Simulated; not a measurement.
Job for the program: R-PBE0/def2-TZVPPD on CH6Si (SMILES C[SiH3]) with ghost functions, monomers drawn apart or pushed together. Files ending in .json are basis or fitting sets from the Basis Set Exchange.

Input:
```yaml
crystal:
  periodic: [false, false, false]
  atoms:
    - {symbol: C, position_ang: [0.09783146, 0.45525284, 5.39963498]}
    - {symbol: Si, position_ang: [0.47570771, -1.30519868, 4.88310406]}
    - {symbol: H, position_ang: [-0.89433642, 0.52481041, 5.84911092]}
    - {symbol: H, position_ang: [0.12951595, 1.12618598, 4.53973533]}
    - {symbol: H, position_ang: [0.82682187, 0.80710960, 6.13195689]}
    - {symbol: H, position_ang: [0.42794502, -2.22608275, 6.04429186]}
    - {symbol: H, position_ang: [1.81452122, -1.40039079, 4.25408151]}
    - {symbol: H, position_ang: [-0.52410125, -1.77883157, 3.88846164]}
basis:
  gaussian:
    orbitals: def2-TZVPPD.json
    ghost_atoms:
      - {symbol: I, position_ang: [-0.54800288, 1.27885211, -0.48810470]}
      - {symbol: H, position_ang: [-0.81436029, -0.01915501, 0.43963663]}
hamiltonian:
  xc: {name: PBE0}
scf: {lower_state_search: off}
```

Output:

```
Functional definition: PBE0
[...]
these checks for a lower state are left out or cut short: stability, starts, cluster_reference, orbital_swaps, neighbouring_geometries, increment
integrals: 0.18 GiB planned
1240 factors; their error is unknown
mean field: 1.40 GiB planned
mean field evaluation 1: about -9003.5473 eV, gradient 4.6e1 eV
mean field evaluation 2: about -9001.6948 eV, gradient 5.0e1 eV
mean field evaluation 4: about -9008.3683 eV, gradient 6.7e-1 eV
mean field evaluation 8: about -9008.3756 eV, gradient 1.2e-2 eV
mean field -9008.37563313 eV, -331.0516984212 hartree, gradient 5.3e-6 eV, S^2 0.000000; 0 other end points of the search recorded, 0 dependent functions left out
reference -9008.37566481 eV, -331.0516995853 hartree; 13, 13 occupied and 250, 250 virtual orbitals, 1240 factors
Total energy: -9008.37566481 eV, -331.0516995853 hartree
Checks for a lower state left out: stability, starts, cluster_reference, orbital_swaps, neighbouring_geometries, increment
```

The run converged.

Cost: around 2.5 core-seconds (rough).
